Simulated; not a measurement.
Compare A (`FC1CC1(F)F`) with its isomer B (`F/C=C/C(F)F`).

Computed with an electronic-structure code on PBE0-D4/def2-TZVP structures; ΔE is electronic, products minus reactants. CBS: MP2 limit from def2 TZ/QZ plus the TZ coupled-cluster correction, frozen cores. Functionals use def2-TZVPP. Each species was taken in one conformer, which may not be the lowest.

Task: Which isomer does CCSD(T)/CBS put lower? Give the gap. (Best estimate.)

Result: The calculation gave: B, by 68.7 kJ/mol.

Task: Give E(B) − E(A) in kJ/mol with LDA (SPW92), B2PLYP, CCSD(T)/def2-TZVPP, PBE0-D4, MP2/def2-TZVPP, BLYP-D4, PBE-D4. (An estimate is asked.)

Result: The calculation gave: LDA (SPW92) -41.3, B2PLYP -71.1, CCSD(T)/def2-TZVPP -68.0, PBE0-D4 -50.6, MP2/def2-TZVPP -62.5, BLYP-D4 -79.2, PBE-D4 -56.6. None reverses the order clearly.

Task: Does the order hold for the free energy at 298.15 K (harmonic terms from PBE0-D4)? (An estimate is asked.)

Result: Computed: Yes: G(B) − G(A) = -70.7 kJ/mol, for one conformer each.

Largest T1 diagnostic: 0.012.

In def2-TZVPP, CCSD(T) changes the Hartree–Fock value by +8.8 kJ/mol (the triples alone add −1.5 kJ/mol) and MP2 changes it by +14.3 kJ/mol. Leaving LDA and LC-ωPBE aside and taking each functional with its dispersion term where it has one, the values spread over 28.6 kJ/mol, from BLYP-D4 to PBE0-D4. LDA lies +15.6 kJ/mol from PBE without D4.

Wall-clock times of runs on species here (9 atoms): BLYP-D4/def2-TZVPP single point (2 runs), 1.2 to 1.3 s each; LC-wPBE/def2-TZVPP single point (2 runs), 1.6 s each; PBE0-D4/def2-TZVP relaxation (2 runs), 13 to 17 s each; CCSD(T)/def2-TZVPP single point (2 runs), 1.9 to 2 min each. They ran on 4 threads of Arm Neoverse V2. The hosts were shared with other jobs. The program was a development build.
